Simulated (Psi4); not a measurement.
# HOF (SMILES OF): wB97X-V/aug-cc-pVTZ, part 2 of 2

Psi4 1.11. The steps go on from the part before.

## 3. The distorted shape at the same level

The input, job.dat:

```
memory 2200 MB

molecule {
  0 1
  O      0.526465    -0.121265     0.279571
  F     -0.126035     1.103695     0.052261
  H     -0.208690    -0.804280    -0.205350
  symmetry c1
}

set globals {
  basis                aug-cc-pVTZ
  reference            rks
  puream               true
  e_convergence        1e-09
  d_convergence        1e-08
  scf_type             pk
  dft_radial_points    99
  dft_spherical_points 590
}

e_tot, wfn = energy('wb97x-v', return_wfn=True)
print_variables()
```

On the command line:

```console
psi4 -n 1 job.dat job.out
```

job.out:

```text
Psi4 1.11 release

   => Loading Basis Set <=

    Name: AUG-CC-PVTZ
    Role: ORBITAL
    Keyword: BASIS

         ---------------------------------------------------------
                                   SCF
                              RKS Reference
                        1 Threads,   2098 MiB Core
         ---------------------------------------------------------

  ==> Geometry <==

    Molecular point group: c1
    Full point group: Cs

    Geometry (in Angstrom), charge = 0, multiplicity = 1:

       Center              X                  Y                   Z               Mass
    ------------   -----------------  -----------------  -----------------  -----------------
         O            0.383794052478    -0.630250014892    -0.000000000000    15.994914619570
         F           -0.296892691086     0.600448422921     0.000000000000    18.998403162730
         H           -0.494397384100    -1.316464661496     0.000000000000     1.007825032230

  Running in c1 symmetry.

  Rotational constants: A =     14.97080  B =      0.93133  C =      0.87678 [cm^-1]
  Rotational constants: A = 448813.29192  B =  27920.47744  C =  26285.28163 [MHz]
  Nuclear repulsion =   33.360956473488521

  Charge       = 0
  Multiplicity = 1
  Electrons    = 18
  Nalpha       = 9
  Nbeta        = 9

  ==> Algorithm <==

  SCF Algorithm Type is PK.
  DIIS enabled.
  MOM disabled.
  Fractional occupation disabled.
  Guess Type is SAD.
  Energy threshold   = 1.00e-09
  Density threshold  = 1.00e-08
  Integral threshold = 1.00e-12

  ==> Primary Basis <==

  Basis Set: AUG-CC-PVTZ
    Blend: AUG-CC-PVTZ
    Number of shells: 37
    Number of basis functions: 115
    Number of Cartesian functions: 135
    Spherical Harmonics?: true
    Max angular momentum: 3

  ==> DFT Potential <==

   => LibXC <=

    Version 7.1.2

   => Composite Functional: WB97X-V <=

    wB97X-V Hyb-GGA Exchange-Correlation Functional

    Deriv               =              1
    GGA                 =           TRUE
    Meta                =          FALSE

    Exchange Hybrid     =           TRUE
    MP2 Hybrid          =          FALSE

   => Exchange-Correlation Functionals <=

    1.0000   wB97X-V range-separated functional

   => Exact (HF) Exchange <=

    0.8330            HF,LR [omega = 0.3000]
    0.1670               HF

   => LibXC Density Thresholds  <==

    XC_HYB_GGA_XC_WB97X_V:  1.00E-14

   => VV10 Non-Local Parameters <=

    VV10 B              =     6.0000E+00
    VV10 C              =     1.0000E-02

   => Molecular Quadrature <=

    Radial Scheme          =       TREUTLER
    Pruning Scheme         =           NONE
    Nuclear Scheme         =       TREUTLER

    Blocking Scheme        =         OCTREE
    BS radius alpha        =              1
    Pruning alpha          =              1
    Radial Points          =             99
    Spherical Points       =            590
    Total Points           =         172050
    Total Blocks           =           1323
    Max Points             =            256
    Max Functions          =            115
    Weights Tolerance      =       1.00E-15

  ==> Integral Setup <==

  Using in-core PK algorithm.
   Calculation information:
      Number of atoms:                   3
      Number of AO shells:              37
      Number of primitives:             71
      Number of atomic orbitals:       135
      Number of basis functions:       115

      Integral cutoff                 1.00e-12
      Number of threads:                 1

  Performing in-core PK
  Using 66743355 doubles for integral storage.
  We computed 247456 shell quartets total.
  Whereas there are 247456 unique shell quartets.

  Computing range-separated integrals for PK
  We computed 247456 wK shell quartets total.
  Whereas there are 247456 wK unique shell quartets.

  ==> DiskJK: Disk-Based J/K Matrices <==

    J tasked:                  Yes
    K tasked:                  Yes
    wK tasked:                 Yes
    Omega:               3.000E-01
    Memory [MiB]:             1334
    Schwarz Cutoff:          1E-12

  Cached 33.3% of DFT collocation blocks in 0.177 [GiB].

  Minimum eigenvalue in the overlap matrix is 4.8511263218E-04.
  Reciprocal condition number of the overlap matrix is 7.8497882561E-05.
    Using symmetric orthogonalization.

  ==> Pre-Iterations <==

  SCF Guess: Superposition of Atomic Densities via on-the-fly atomic UHF (no occupation information).

   -------------------------
    Irrep   Nso     Nmo
   -------------------------
     A        115     115
   -------------------------
    Total     115     115
   -------------------------

  ==> Iterations <==

                        Total Energy        Delta E     RMS |[F,P]|

   @RKS iter SAD:  -174.94417472080690   -1.74944e+02   0.00000e+00
   @RKS iter   1:  -175.48853095470457   -5.44356e-01   2.96970e-03 ADIIS/DIIS
   @RKS iter   2:  -175.51212774080537   -2.35968e-02   2.33908e-03 ADIIS/DIIS
   @RKS iter   3:  -175.53240355673896   -2.02758e-02   7.20358e-04 ADIIS/DIIS
   @RKS iter   4:  -175.53426811924106   -1.86456e-03   1.99670e-04 ADIIS/DIIS
   @RKS iter   5:  -175.53441958329827   -1.51464e-04   5.81872e-05 DIIS
   @RKS iter   6:  -175.53443804164309   -1.84583e-05   7.65550e-06 DIIS
   @RKS iter   7:  -175.53443879099453   -7.49351e-07   1.58502e-06 DIIS
   @RKS iter   8:  -175.53443886568047   -7.46859e-08   5.72564e-07 DIIS
   @RKS iter   9:  -175.53443887489183   -9.21136e-09   1.17655e-07 DIIS
   @RKS iter  10:  -175.53443887534198   -4.50143e-10   4.00501e-08 DIIS
   @RKS iter  11:  -175.53443887537375   -3.17755e-11   7.96143e-09 DIIS
  Energy and wave function converged.

  ==> Post-Iterations <==

   Electrons on quadrature grid:
      Ntotal   =   18.0000000061 ; deviation = 6.148e-09

    Orbital Energies [Eh]
    ---------------------

    Doubly Occupied:

       1A    -24.808981     2A    -19.341402     3A     -1.388353
       4A     -1.079705     5A     -0.672816     6A     -0.617173
       7A     -0.596610     8A     -0.493240     9A     -0.430774

    Virtual:

      10A      0.020163    11A      0.051588    12A      0.106862
      13A      0.141298    14A      0.157231    15A      0.158581
      16A      0.210955    17A      0.230986    18A      0.240561
      19A      0.255196    20A      0.265110    21A      0.322286
      22A      0.347357    23A      0.402468    24A      0.570164
      25A      0.667308    26A      0.681118    27A      0.685440
      28A      0.707666    29A      0.764164    30A      0.802597
      31A      0.824653    32A      0.846370    33A      0.874029
      34A      0.903372    35A      0.917907    36A      0.933309
      37A      0.987989    38A      0.996383    39A      1.017228
      40A      1.021531    41A      1.074532    42A      1.149677
      43A      1.297432    44A      1.354344    45A      1.358188
      46A      1.441200    47A      1.585185    48A      1.651443
      49A      1.688406    50A      1.935750    51A      1.986828
      52A      2.031182    53A      2.033364    54A      2.156193
      55A      2.188458    56A      2.244283    57A      2.339800
      58A      2.385976    59A      2.531601    60A      2.543449
      61A      2.644189    62A      2.662268    63A      2.720374
      64A      2.742108    65A      2.836753    66A      2.879064
      67A      2.946110    68A      2.971088    69A      3.101927
      70A      3.146197    71A      3.200801    72A      3.287542
      73A      3.409847    74A      3.437465    75A      3.697854
      76A      3.870419    77A      3.949283    78A      4.073394
      79A      4.100262    80A      4.139408    81A      4.377247
      82A      4.468180    83A      4.674471    84A      4.691847
      85A      4.844853    86A      4.886957    87A      5.087980
      88A      5.719160    89A      5.979227    90A      6.248524
      91A      6.311079    92A      6.340107    93A      6.440800
      94A      6.544581    95A      6.624019    96A      6.769557
      97A      6.864375    98A      6.922813    99A      7.220931
     100A      7.246800   101A      7.498817   102A      8.404761
     103A      8.424987   104A      8.533497   105A      8.572724
     106A      8.758310   107A      8.817297   108A      8.818750
     109A      8.847079   110A      8.873008   111A      9.043767
     112A      9.154443   113A      9.454163   114A     11.805432
     115A     14.054965

    Final Occupation by Irrep:
              A
    DOCC [     9 ]
    NA   [     9 ]
    NB   [     9 ]

  @RKS Final Energy:  -175.53443887537375

   => Energetics <=

    Nuclear Repulsion Energy =             33.3609564734885211
    One-Electron Energy =                -309.6675934017253553
    Two-Electron Energy =                 114.4733675118840921
    DFT Exchange-Correlation Energy =     -13.7771511652810403
    Empirical Dispersion Energy =           0.0000000000000000
    VV10 Nonlocal Energy =                  0.0759817062600347
    Total Energy =                       -175.5344388753738087

Computation Completed

Properties will be evaluated at   0.000000,   0.000000,   0.000000 [a0]

Properties computed using the SCF density matrix

 Multipole Moments:

 ------------------------------------------------------------------------------------
     Multipole            Electronic (a.u.)      Nuclear  (a.u.)        Total (a.u.)
 ------------------------------------------------------------------------------------

 L = 1.  Multiply by 2.5417464519 to convert [e a0] to [Debye]
 Dipole X            :         -0.2698642           -0.1815633           -0.4514276
 Dipole Y            :          1.1333847           -1.8036094           -0.6702246
 Dipole Z            :         -0.0000000            0.0000000           -0.0000000
 Magnitude           :                                                    0.8080767

 ------------------------------------------------------------------------------------

	total time  =         27 seconds =       0.45 minutes

  Variable Map:
  ----------------------------------------------------------------------------
  "CURRENT ENERGY"              =>    -175.534438875374
  "CURRENT REFERENCE ENERGY"    =>    -175.534438875374
  "DD SOLVATION ENERGY"         =>       0.000000000000
  "DFT FUNCTIONAL TOTAL ENERGY" =>    -175.534438875374
  "DFT TOTAL ENERGY"            =>    -175.534438875374
  "DFT VV10 ENERGY"             =>       0.075981706260
  "DFT XC ENERGY"               =>     -13.777151165281
  "GRID ELECTRONS ALPHA"        =>       9.000000003074
  "GRID ELECTRONS BETA"         =>       9.000000003074
  "GRID ELECTRONS TOTAL"        =>      18.000000006148
  "NUCLEAR REPULSION ENERGY"    =>      33.360956473489
  "ONE-ELECTRON ENERGY"         =>    -309.667593401725
  "PCM POLARIZATION ENERGY"     =>       0.000000000000
  "PE ENERGY"                   =>       0.000000000000
  "SCF ITERATION ENERGY"        =>    -175.534438875374
  "SCF ITERATIONS"              =>      11.000000000000
  "SCF TOTAL ENERGY"            =>    -175.534438875374
  "TWO-ELECTRON ENERGY"         =>     114.473367511884
  "XC GRID RADIAL POINTS"       =>      99.000000000000
  "XC GRID SPHERICAL POINTS"    =>     590.000000000000
  "XC GRID TOTAL POINTS"        =>  172050.000000000000

  Array Variable Map:
  ----------------------------------------------------------------------------
  "CURRENT DIPOLE"              =>      -0.451427587598 ... -0.000000000000 1 by 3
  "SCF DIPOLE"                  =>      -0.451427587598 ... -0.000000000000 1 by 3
  "SCF TOTAL ENERGIES"          =>    -174.944174720807 ... -175.534438875374 1 by 12

    Psi4 run time: 0:00:27.56
```

Wall time 29 s (1 thread of Intel Xeon Platinum 8488C (Sapphire Rapids), shared host); peak memory 0.91 GiB.

## 4. Outcome

The summary covers parts 1 to 2.

At wB97X-V/aug-cc-pVTZ:

```
                                                         quantity          value
                                        first shape: total energy  -175.54852 Eh
                                       first shape: dipole moment         1.91 D
                                         first shape: HOMO energy      -11.89 eV
                                         first shape: LUMO energy        0.73 eV
                                       first shape: HOMO–LUMO gap       12.62 eV
                                    distorted shape: total energy  -175.53444 Eh
                                   distorted shape: dipole moment         2.05 D
                                     distorted shape: HOMO energy      -11.72 eV
                                     distorted shape: LUMO energy        0.55 eV
                                   distorted shape: HOMO–LUMO gap       12.27 eV
energy change with the O1–H3 bond stretched from 0.969 to 1.115 Å       0.383 eV
```

In words: With the O1–H3 bond stretched from 0.969 to 1.115 Å the energy rises by 0.38 eV (37.0 kJ/mol). The first shape isn't relaxed at this level, so the change isn't measured from a minimum.
